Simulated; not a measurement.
**Two structures, one formula**

Two relaxed structures of C2H3OS (charge -1), closed shell (PBE0-D4/def2-TZVPD; forces vanish, vibrations not checked).

A:

```
7
angstrom
C 0.5969 0.2311 0.5612
C 0.1979 -0.6331 -0.3990
S -0.2804 -2.2627 -0.2317
O -0.2011 -2.6711 1.2480
H 0.8766 1.2503 0.3162
H 0.6415 -0.0895 1.5958
H 0.1483 -0.3234 -1.4451
```

B:

```xyz
7
angstrom
C -0.1155 1.1911 -0.2957
C 0.2041 -0.1665 0.1551
S -0.9817 -1.3857 0.5653
O 0.4127 1.0146 1.0044
H 0.5334 1.7226 -0.9997
H -1.1693 1.4663 -0.3378
H 1.1727 -0.5392 -0.1859
```

Computed with an electronic-structure code (basis: def2-TZVPPD); correlated methods freeze the cores. B3LYP uses VWN-RPA correlation.

Problem. Which structure is lower at CCSD(T), and by how much? (To be estimated.)

Solution. Computed: B, by 0.070 eV (electronic energy, against the other). By their contacts, A is C₂H₃OS ([CH2][CH][S][O]), total charge -1 and B is C₂H₃OS ([S][CH]1[CH2][O]1), total charge -1.

Problem. Do the other methods give the same order? (Judge from chemistry; the calculation decides.)

Solution. Computed: Not all: PBE-D4, r2SCAN-D4, B3LYP-D4 give the other order.

| method | E(B) − E(A) (eV) |
| --- | --- |
| PBE-D4 | 0.150 |
| r2SCAN-D4 | 0.132 |
| PBE0-D4 | -0.018 |
| B3LYP-D4 | 0.172 |
| wB97M-V | -0.067 |
| HF | -0.202 |
| MP2 | -0.069 |
| CCSD | -0.140 |
| CCSD(T) | -0.070 |

The T1 diagnostic stays at or below 0.021.

Labels in which every atom is bracketed show which atoms are joined, not bond orders.

For scale, one of the runs: CCSD(T)/def2-TZVPPD, 216 basis functions, launched by `dft run in.yaml --threads 2 --pin off --events-out ev --progress --plain --max-ram 4352MiB`. Time: 82 s of wall clock on 2 CPU threads of an Arm Neoverse V2; the host was shared. Peak host memory: 3.2 GiB.
